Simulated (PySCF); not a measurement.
**P2 (SMILES P#P): RPA/STO-6G**

Aim: the energy change on altering one bond length of P2 at RPA/STO-6G, from 2 runs. The job is set up through a Python script.

The calculation is run with PySCF 2.14.0.

## (1) The system as given

P2 has 2 atoms, charge 0, and is taken as a singlet. SMILES: `P#P`. Geometry: the measured bond length.

Bond lengths: P1–P2 1.893 Å.

## (2) The energy at RPA/STO-6G

calc.py

```python
from pyscf import gto
from pyscf.gw.rpa import RPA

molecule = gto.M(
    atom='''
P      0.000000     0.000000     0.000000
P      0.000000     0.000000     1.893400
''',
    verbose=3,
    charge=0,
    max_memory=1860,
    basis='sto-6g',
)

mf = molecule.RHF()
mf.conv_tol = 1e-10
mf.kernel()
if not mf.converged:
    mf = mf.newton().run(mf.mo_coeff, mf.mo_occ)

rpa = RPA(mf, frozen=10)
rpa.kernel()
e_exx = mf.e_tot
e_final = e_exx + rpa.e_corr
print('E = %.10f Eh' % e_final)
```

Run with:

```console
$ OMP_NUM_THREADS=1 python calc.py
```

Log:

```text
converged SCF energy = -678.997577355454

WARN: Even tempered Gaussians are generated as DF auxbasis for  P

E(RPA) = -679.117994876449  E_corr = -0.122224299699211  E_hf = -678.995770576749
E = -679.1198016552 Eh
```

Run time: 0.97 s. Hardware: 1 thread of Arm Neoverse V1, shared host; peak memory 0.12 GiB.

## (3) The distorted shape, same level

calc.py

```python
from pyscf import gto
from pyscf.gw.rpa import RPA

molecule = gto.Mole()
molecule.atom = '''
P      0.000000     0.000000    -4.293647
P      0.000000     0.000000     3.578007
'''
molecule.max_memory = 1860
molecule.verbose = 4
molecule.unit = 'bohr'
molecule.basis = 'sto-6g'
molecule.build()

myscf = molecule.RHF()
myscf.conv_tol = 1e-10
myscf.kernel()
if not myscf.converged:
    myscf = myscf.newton().run(myscf.mo_coeff, myscf.mo_occ)

rpa = RPA(myscf, frozen=10)
rpa.kernel()
e_exx = myscf.e_tot
energy = e_exx + rpa.e_corr
print(f'total energy: {energy:.8f} hartree')
```

Run with:

```console
$ OMP_NUM_THREADS=1 python calc.py
```

Log:

```text
PySCF version 2.14.0

[INPUT] num. atoms = 2
[INPUT] num. electrons = 30
[INPUT] charge = 0
[INPUT] spin (= nelec alpha-beta = 2S) = 0
[INPUT] symmetry False subgroup None
[INPUT] Mole.unit = bohr
[INPUT] Symbol           X                Y                Z      unit          X                Y                Z       unit  Magmom
[INPUT]  1 P      0.000000000000   0.000000000000  -2.272100144135 AA    0.000000000000   0.000000000000  -4.293647000000 Bohr   0.0
[INPUT]  2 P      0.000000000000   0.000000000000   1.893399764912 AA    0.000000000000   0.000000000000   3.578007000000 Bohr   0.0

nuclear repulsion = 28.583573414177
number of shells = 10
number of NR pGTOs = 108
number of NR cGTOs = 18
basis = sto-6g
ecp = {}

******** <class 'pyscf.scf.hf.RHF'> ********
method = RHF
initial guess = minao
damping factor = 0
level_shift factor = 0
DIIS = <class 'pyscf.scf.diis.CDIIS'>
diis_start_cycle = 1
diis_space = 8
diis_damp = 0
SCF conv_tol = 1e-10
SCF conv_tol_grad = None
SCF max_cycles = 50
direct_scf = True
direct_scf_tol = 1e-13
Set gradient conv threshold to 1e-05
Initial guess from minao.
init E= -677.776207438652
  HOMO = -0.0807792207466257  LUMO = -0.0775472951786584  gap/eV = 0.08795
cycle= 1 E= -678.320363253501  delta_E= -0.544  |g|= 0.0402  |ddm|=  2.8
  HOMO = -0.0184714389811279  LUMO = 0.107584212204468  gap/eV = 3.43015
cycle= 2 E= -678.320954228231  delta_E= -0.000591  |g|= 0.00481  |ddm|= 0.0591
  HOMO = -0.0193599927818474  LUMO = 0.106727208218979  gap/eV = 3.43101
cycle= 3 E= -678.320974300892  delta_E= -2.01e-05  |g|= 0.000642  |ddm|= 0.0128
  HOMO = -0.0194468177138672  LUMO = 0.106645287357549  gap/eV = 3.43114
cycle= 4 E= -678.320974667255  delta_E= -3.66e-07  |g|= 1.14e-06  |ddm|= 0.00199
  HOMO = -0.0194467243042351  LUMO = 0.106645378391046  gap/eV = 3.43114
cycle= 5 E= -678.320974667255  delta_E= -4.55e-13  |g|= 1.19e-08  |ddm|= 1.93e-06
  HOMO = -0.0194467236042638  LUMO = 0.10664537890708  gap/eV = 3.43114
Extra cycle  E= -678.320974667255  delta_E= -1.14e-13  |g|= 7.61e-08  |ddm|= 8.32e-08
converged SCF energy = -678.320974667255
ETB for P: l = 0, exps = 0.2549622924 * 2^n , n = 0..15
ETB for P: l = 1, exps = 0.2549622924 * 2^n , n = 0..13
ETB for P: l = 2, exps = 0.2549622924 * 2^n , n = 0..11

WARN: Even tempered Gaussians are generated as DF auxbasis for  P

******** <class 'pyscf.gw.rpa.RPA'> ********
method = RPA
nocc = 5  nmo = 8
frozen orbitals = 10
mem_avail = 1734.89  mem_blk = 0.00  auxlen = 236

******** <class 'pyscf.df.df.DF'> ********
auxbasis = auxmol.basis = {'P': [[0, [np.float64(8354.6043973632), 1]], [0, [np.float64(4177.3021986816), 1]], [0, [np.float64(2088.6510993408), 1]], [0, [np.float64(1044.3255496704), 1]], [0, [np.float64(522.1627748352), 1]], [0, [np.float64(261.0813874176), 1]], [0, [np.float64(130.5406937088), 1]], [0, [np.float64(65.2703468544), 1]], [0, [np.float64(32.6351734272), 1]], [0, [np.float64(16.3175867136), 1]], [0, [np.float64(8.1587933568), 1]], [0, [np.float64(4.0793966784), 1]], [0, [np.float64(2.0396983392), 1]], [0, [np.float64(1.0198491696), 1]], [0, [np.float64(0.5099245848), 1]], [0, [np.float64(0.2549622924), 1]], [1, [np.float64(2088.6510993408), 1]], [1, [np.float64(1044.3255496704), 1]], [1, [np.float64(522.1627748352), 1]], [1, [np.float64(261.0813874176), 1]], [1, [np.float64(130.5406937088), 1]], [1, [np.float64(65.2703468544), 1]], [1, [np.float64(32.6351734272), 1]], [1, [np.float64(16.3175867136), 1]], [1, [np.float64(8.1587933568), 1]], [1, [np.float64(4.0793966784), 1]], [1, [np.float64(2.0396983392), 1]], [1, [np.float64(1.0198491696), 1]], [1, [np.float64(0.5099245848), 1]], [1, [np.float64(0.2549622924), 1]], [2, [np.float64(522.1627748352), 1]], [2, [np.float64(261.0813874176), 1]], [2, [np.float64(130.5406937088), 1]], [2, [np.float64(65.2703468544), 1]], [2, [np.float64(32.6351734272), 1]], [2, [np.float64(16.3175867136), 1]], [2, [np.float64(8.1587933568), 1]], [2, [np.float64(4.0793966784), 1]], [2, [np.float64(2.0396983392), 1]], [2, [np.float64(1.0198491696), 1]], [2, [np.float64(0.5099245848), 1]], [2, [np.float64(0.2549622924), 1]]]}
Lowest orbital energy difference:  1.2609e-01
E(RPA) = -678.689670509046  E_corr = -0.36868794080571  E_hf = -678.32098256824
total energy: -678.68966261 hartree
```

Wall time 0.92 s (1 thread of Arm Neoverse V1, shared host); peak memory 0.12 GiB.

## (4) Outcome

At RPA/STO-6G, 10 core orbitals frozen:

```
                                                         quantity          value
                                        first shape: total energy  -679.11980 Eh
                first shape: dipole moment (Hartree–Fock density)         0.00 D
                 first shape: HOMO energy (Hartree–Fock orbitals)       -5.77 eV
                 first shape: LUMO energy (Hartree–Fock orbitals)        6.33 eV
               first shape: HOMO–LUMO gap (Hartree–Fock orbitals)       12.10 eV
                    first shape: RPA correlation energy (valence)     -122.2 mEh
                                    distorted shape: total energy  -678.68966 Eh
            distorted shape: dipole moment (Hartree–Fock density)         0.00 D
             distorted shape: HOMO energy (Hartree–Fock orbitals)       -0.53 eV
             distorted shape: LUMO energy (Hartree–Fock orbitals)        2.90 eV
           distorted shape: HOMO–LUMO gap (Hartree–Fock orbitals)        3.43 eV
                distorted shape: RPA correlation energy (valence)     -368.7 mEh
energy change with the P1–P2 bond stretched from 1.893 to 4.165 Å      11.705 eV
```

One bond (distorted shape) is far stretched, which a spin-restricted single reference describes badly; a broken-symmetry solution may lie lower. With the P1–P2 bond stretched from 1.893 to 4.165 Å the energy rises by 11.70 eV (1129 kJ/mol). The first shape isn't relaxed at this level, so the change isn't measured from a minimum. A restricted reference can't describe the breaking bond well at this length.
